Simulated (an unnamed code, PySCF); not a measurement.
Process, species as SMILES: [SiH4] (SiH4) → [SiH3] (SiH3) + H atom (the H-Si bond at the site shown breaks; other sites are not compared here)
Each molecule is optimised on its own at B3LYP-D3(BJ)/def2-TZVP (unnamed code).

Quantity: bond dissociation energy (enthalpy at 298 K, with B3LYP-D3(BJ) rigid-rotor harmonic-oscillator terms from PySCF), in kcal/mol. Correlated levels leave the core frozen unless marked. Open shells are spin-unrestricted. No spin-orbit coupling. Non-relativistic. FCI takes restricted orbitals. Basis-set limits of correlation are two-point, X^-3; Hartree-Fock from the larger set.

From measured enthalpies of formation at 298 K: 91.8 kcal/mol ([SiH4] (SiH4) 8.2, G2/97 table; [SiH3] (SiH3) 47.9, G2/97 table; H atom 52.1, ATcT 1.112). It holds spin-orbit effects, which the calculations lack, and core correlation, which the frozen-core levels lack. This is an older compilation, not checked against later work.

| level | program | bond dissociation energy (kcal/mol) | error against measurement |
|---|---|---|---|
| HF/def2-TZVPP | unnamed code | 71.3 | -20.5 |
| PBE-D3(BJ)/def2-TZVPD | unnamed code + dftd3 | 86.4 | -5.4 |
| PBE-D4/def2-TZVPD | unnamed code + dftd4 | 86.4 | -5.4 |
| BLYP-D3(BJ)/def2-TZVPD | unnamed code + dftd3 | 89.1 | -2.7 |
| TPSS-D4/def2-TZVPD | PySCF + dftd4 | 91.9 | 0.1 |
| PBE0/def2-TZVP | unnamed code | 86.9 | -4.9 |
| SCS-MP2/def2-SVPD | unnamed code | 87.8 | -4.0 |
| CCSD(T)/6-31G | unnamed code | 73.8 | -18.0 |
| FCI/STO-3G | unnamed code | 112.9 | 21.1 |
| CCSD(T)/CBS(def2-TZVPPD,def2-QZVPPD) | unnamed code | 91.9 | 0.1 |
